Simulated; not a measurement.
**Worked example: AlB, quintet against AlB⁻, quartet**

Geometry (PBE0/def2-TZVPD stationary point of a quartet), kept for both states (AlB⁻, quartet: Σ⁻; AlB, quintet: Σ⁻):

| atom | x (Å) | y (Å) | z (Å) |
| --- | --- | --- | --- |
| B | 0.0000 | 0.0000 | 0.0000 |
| Al | 0.0000 | 0.0000 | 2.0643 |

Basis aug-cc-pVTZ. Only valence electrons are correlated (noble-gas cores frozen). R marks a restricted (for open shells ROHF) determinant, U an unrestricted one.

Full CI isn't at hand for all of this; UCCSDT(Q) serves as the reference, and is uncertain by the last step of the cluster series or more.

The highest occupied Kohn–Sham level of the anion is positive, up to +0.76 eV, so in those functionals the extra electron is held by the basis alone, which enters their differences from the reference.

```json
{"level": "UHF", "E(AlB⁻, quartet) (hartree)": "-266.493990", "E(AlB, quintet) (hartree)": "-266.435889"}
{"level": "UMP2", "E(AlB⁻, quartet) (hartree)": "-266.620710", "E(AlB, quintet) (hartree)": "-266.529752"}
{"level": "UCCSD(T)", "E(AlB⁻, quartet) (hartree)": "-266.658027", "E(AlB, quintet) (hartree)": "-266.555650"}
{"level": "PBE", "E(AlB⁻, quartet) (hartree)": "-266.987564", "E(AlB, quintet) (hartree)": "-266.884494"}
{"level": "r2SCAN", "E(AlB⁻, quartet) (hartree)": "-267.119315", "E(AlB, quintet) (hartree)": "-267.025451"}
{"level": "UCCSDT(Q)", "E(AlB⁻, quartet) (hartree)": "-266.661191", "E(AlB, quintet) (hartree)": "-266.557861"}
```

Q: Give the vertical gap, AlB quintet less AlB⁻ quartet, at each level in eV (1 hartree = 27.2114 eV), and each error against UCCSDT(Q).

A: UCCSDT(Q): (-266.557861 − (-266.661191)) × 27.2114 = 2.812 eV (the reference)
r2SCAN: (-267.025451 − (-267.119315)) × 27.2114 = 2.554 eV, error -0.258 eV
PBE: (-266.884494 − (-266.987564)) × 27.2114 = 2.805 eV, error -0.007 eV
UCCSD(T): (-266.555650 − (-266.658027)) × 27.2114 = 2.786 eV, error -0.026 eV
UMP2: (-266.529752 − (-266.620710)) × 27.2114 = 2.475 eV, error -0.337 eV
UHF: (-266.435889 − (-266.493990)) × 27.2114 = 1.581 eV, error -1.231 eV

Total energies of functionals can't be set beside those of wave-function methods, since they hold the core's correlation and their own absolute errors; only the differences compare.

The reference still carries a basis error, for a change of charge of the order of 0.1 eV, so smaller errors of functionals can't be ranked.

Each level lands on the state that its own search finds. T1 diagnostics of restricted CCSD: 0.058 and 0.032.

Timing: 79 timed runs behind this (inputs of 2 atoms) took 1.5 to 33 s of wall time each (median 6 s), on 1 to 2 threads of AMD EPYC 7R13, plus one NVIDIA H100 GPU for 74 of the runs. Of these: PBE0/aug-cc-pVTZ (5 runs), 1.9 to 16 s each on one NVIDIA H100 GPU, with 2 threads; PBE/aug-cc-pVTZ (5 runs), 1.5 to 17 s each on one NVIDIA H100 GPU, with 2 threads; r2SCAN/aug-cc-pVTZ (5 runs), 1.9 to 15 s each on one NVIDIA H100 GPU, with 2 threads; CCSD(T)/aug-cc-pVTZ (10 runs), 5.5 to 17 s each on one NVIDIA H100 GPU, with 2 threads; CCSDT(Q)/aug-cc-pVTZ (10 runs), 4.7 to 33 s each on one NVIDIA H100 GPU, with 2 threads. This isn't a like-for-like benchmark. The hosts and some GPUs were shared, and the program was a development build.
